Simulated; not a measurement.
Worked example: MgH(NH2) + C4H10S → MgH(SH) + C4H11N

Species: MgH(NH2), singlet; C4H10S (2-methyl-2-propanethiol) `CC(C)(C)S`, singlet; MgH(SH), singlet; C4H11N (tert-butylamine) `CC(C)(C)N`, singlet. The partners trade NH2 for SH: Mg–NH2 and C–SH bonds give way to Mg–SH and C–NH2.

Shapes, held fixed at every level: PBE0-D4/def2-TZVP. Flexible molecules stand in one conformer, not always the lowest. Programs: an electronic-structure code. The zero-point and thermal change to 298 K, harmonic and unscaled (PBE0-D4/def2-TZVP), is +5.0 kJ/mol.

At CCSD(T)/def2-TZVPP; 1 Eh = 2625.50 kJ/mol:

| species | energy (Eh) |
| --- | --- |
| MgH(NH2) | -256.289813 |
| C4H10S | -555.894219 |
| MgH(SH) | -598.773789 |
| C4H11N | -213.432932 |

**Question.** Work out ΔH(298 K) of the reaction at this level.

**Answer.** 
1. Products less reactants: (-598.773789) + (-213.432932) − [(-256.289813) + (-555.894219)] = -0.022689 Eh = -59.6 kJ/mol.
2. With the thermal change: -59.6 + (+5.0) = -54.6 kJ/mol.

Other levels give -74.0 (HF/def2-TZVPP) to -47.1 kJ/mol (MP2/def2-TZVPP). No measured value is set beside it here. Outer-core shells of Mg are correlated, in sets that cover them unevenly.

Timing: 24 timed runs behind this (inputs of 4 to 16 atoms) needed 0.4 s to 10 min of wall time each (median 4.2 s), on 2 to 4 threads of Intel Xeon (where recorded). Some hosts were shared with other jobs. The program was a development build.
